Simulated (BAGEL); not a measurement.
# SiHClO (SMILES O[Si]Cl) at B3LYP/aug-cc-pVDZ (density fitting with qzvpp-jkfit)

Aim: the energy change on altering one bond length of SiHClO at B3LYP/aug-cc-pVDZ (density fitting with qzvpp-jkfit), from 2 runs. 

Program for the calculation: BAGEL 1.2.2.

19 further runs of the same task are left out: 1 that didn't finish, 18 set aside as unsound or not needed.

## 1. The system as given

The species is SiHClO (4 atoms), meant as a singlet with charge 0. SMILES: `O[Si]Cl`. Geometry: relaxed at PBE0-D4/def2-TZVP.

Bond lengths: O1–Si2 1.637 Å, Si2–Cl3 2.110 Å, O1–H4 0.963 Å. Angles: O1–Si2–Cl3 101.3°, Si2–O1–H4 120.4°.

## 2. A single-point energy at B3LYP/aug-cc-pVDZ (density fitting with qzvpp-jkfit)

job.json

```json
{ "bagel": [

{
  "title": "molecule",
  "basis": "aug-cc-pvdz.json",
  "df_basis": "qzvpp-jkfit",
  "angstrom": "true",
  "geometry": [
    { "atom": "O", "xyz": [      -0.911800,       0.450200,      -0.308700 ] },
    { "atom": "Si", "xyz": [      -0.434200,      -0.789700,       0.647000 ] },
    { "atom": "Cl", "xyz": [       1.662300,      -0.701000,       0.421400 ] },
    { "atom": "H", "xyz": [      -0.260800,       0.980400,      -0.780000 ] }
  ]
},

{
  "title": "ks",
  "xc_func": "b3lyp"
},

{
  "title": "print",
  "file": "orbitals.molden",
  "orbitals": "true"
}

]}
```

The basis set aug-cc-pVDZ is read from a file made from the Basis Set Exchange's data (not shown).

On the command line:

```sh
$ BAGEL_NUM_THREADS=1 BAGEL job.json > job.out
```

What it wrote:

```text
* using 1 threads per process

  ===============================================================
  ===============================================================

  *** Geometry ***

  { "atom" : "O", "xyz" : [     -1.723052,      0.850755,     -0.583358 ] },
  { "atom" : "Si", "xyz" : [     -0.820519,     -1.492317,      1.222653 ] },
  { "atom" : "Cl", "xyz" : [      3.141292,     -1.324698,      0.796331 ] },
  { "atom" : "H", "xyz" : [     -0.492841,      1.852687,     -1.473986 ] },

  Number of auxiliary basis functions:      351

  Since a DF basis is specified, we compute 2- and 3-index integrals:
    o Being stored without compression. Storage requirement is 0.021 GB

  Number of basis functions:       86
  Number of electrons      :       40

    * METHOD: MOLECULE                             0.12

  *** Kohn-Sham DFT ***

    * Removing 5923 points whose weight is below 1.00e-10
    * Grid points: 53701

  === Nuclear Repulsion ===
   131.4278282395

       - DIIS with orbital gradients will be used.

  === KS iteration (b3lyp / aug-cc-pvdz.json) ===
      0       -811.23303228          0.09372756           0.18
      1       -803.67361814          0.13721223           0.17
      2       -808.41593587          0.14082353           0.18
      3       -816.68097190          0.10962058           0.18
      4       -822.27778704          0.09886413           0.18
      5       -822.64322033          0.09471311           0.18
      6       -824.60336367          0.03575935           0.18
      7       -824.72662759          0.04284973           0.18
      8       -825.62456487          0.00425454           0.18
      9       -825.63359288          0.00178560           0.18
     10       -825.63469235          0.00058307           0.17
     11       -825.63481504          0.00013799           0.17
     12       -825.63482431          0.00003726           0.18
     13       -825.63482482          0.00000742           0.18
     14       -825.63482486          0.00000143           0.18
     15       -825.63482486          0.00000047           0.18
     16       -825.63482486          0.00000015           0.18
     17       -825.63482486          0.00000005           0.18
     18       -825.63482486          0.00000003           0.18
     19       -825.63482486          0.00000001           0.18
     20       -825.63482486          0.00000000           0.18
    * SCF iteration converged.

    * Permanent dipole moment:
           (    0.120288,    -0.254571,     0.194266) a.u.

    * METHOD: KS                                   3.96

    * METHOD: PRINT                                0.02

  ===============================================================
```

It took 4.5 s on 1 thread of Arm Neoverse V1, shared host; peak memory 0.24 GiB.

## 3. The distorted shape

calc.json

```json
{ "bagel": [

{
  "title": "molecule",
  "basis": "aug-cc-pvdz.json",
  "df_basis": "qzvpp-jkfit",
  "angstrom": "true",
  "geometry": [
    { "atom": "O", "xyz": [   -1.055074,    0.822154,   -0.595397 ] },
    { "atom": "Si", "xyz": [   -0.434200,   -0.789700,    0.647000 ] },
    { "atom": "Cl", "xyz": [    1.662300,   -0.701000,    0.421400 ] },
    { "atom": "H", "xyz": [   -0.404074,    1.352354,   -1.066697 ] }
  ]
},
{ "title": "ks", "xc_func": "b3lyp", "charge": 0 },
{ "title": "print", "file": "orbitals.molden", "orbitals": "true" }

]}
```

The basis set aug-cc-pVDZ is read from a file made from the Basis Set Exchange's data (not shown).

On the command line:

```sh
$ BAGEL_NUM_THREADS=1 BAGEL calc.json > calc.out
```

What it wrote:

```text
* using 1 threads per process

  ===============================================================
  ===============================================================

  *** Geometry ***

  { "atom" : "O", "xyz" : [     -1.993801,      1.553646,     -1.125137 ] },
  { "atom" : "Si", "xyz" : [     -0.820519,     -1.492317,      1.222653 ] },
  { "atom" : "Cl", "xyz" : [      3.141292,     -1.324698,      0.796331 ] },
  { "atom" : "H", "xyz" : [     -0.763589,      2.555579,     -2.015765 ] },

  Number of auxiliary basis functions:      351

  Since a DF basis is specified, we compute 2- and 3-index integrals:
    o Being stored without compression. Storage requirement is 0.021 GB

  Number of basis functions:       86
  Number of electrons      :       40

    * METHOD: MOLECULE                             0.12

  *** Kohn-Sham DFT ***

    * Removing 5394 points whose weight is below 1.00e-10
    * Grid points: 54230

  === Nuclear Repulsion ===
   119.3410850676

       - DIIS with orbital gradients will be used.

  === KS iteration (b3lyp / aug-cc-pvdz.json) ===
      0       -811.89006402          0.08437658           0.18
      1       -805.50793072          0.11653362           0.18
      2       -793.24649784          0.12295034           0.18
      3       -807.87741184          0.14453147           0.18
      4       -824.11678749          0.04390686           0.18
      5       -818.61629843          0.11029327           0.18
      6       -823.84793275          0.06995928           0.18
      7       -824.81420496          0.04311604           0.18
      8       -825.52729301          0.01259224           0.17
      9       -825.58399476          0.00277546           0.17
     10       -825.58874994          0.00124866           0.18
     11       -825.58971103          0.00024136           0.18
     12       -825.58973177          0.00005776           0.18
     13       -825.58973336          0.00001378           0.17
     14       -825.58973350          0.00000430           0.18
     15       -825.58973351          0.00000292           0.18
     16       -825.58973351          0.00000089           0.17
     17       -825.58973351          0.00000050           0.18
     18       -825.58973351          0.00000011           0.18
     19       -825.58973351          0.00000005           0.18
     20       -825.58973351          0.00000003           0.18
     21       -825.58973351          0.00000002           0.18
     22       -825.58973351          0.00000000           0.18
    * SCF iteration converged.

    * Permanent dipole moment:
           (   -0.294126,     0.508322,    -0.384832) a.u.

    * METHOD: KS                                   4.35

    * METHOD: PRINT                                0.02

  ===============================================================
```

Run time: 4.8 s. Hardware: 1 thread of Arm Neoverse V1, shared host; peak memory 0.24 GiB.

## 4. Summary of results

At B3LYP/aug-cc-pVDZ (density fitting with qzvpp-jkfit):

| quantity | value |
| --- | --- |
| first shape: total energy | -825.63482 Eh |
| first shape: dipole moment | 0.87 D |
| first shape: HOMO energy | -7.54 eV |
| first shape: LUMO energy | -2.33 eV |
| first shape: HOMO–LUMO gap | 5.21 eV |
| distorted shape: total energy | -825.58973 Eh |
| distorted shape: dipole moment | 1.78 D |
| distorted shape: HOMO energy | -7.96 eV |
| distorted shape: LUMO energy | -3.32 eV |
| distorted shape: HOMO–LUMO gap | 4.63 eV |
| energy change with the O1–Si2 bond stretched from 1.637 to 2.128 Å | 1.227 eV |

What this shows: With the O1–Si2 bond stretched from 1.637 to 2.128 Å the energy rises by 1.23 eV (28 kcal/mol). The first shape isn't relaxed at this level, so the change isn't measured from a minimum.
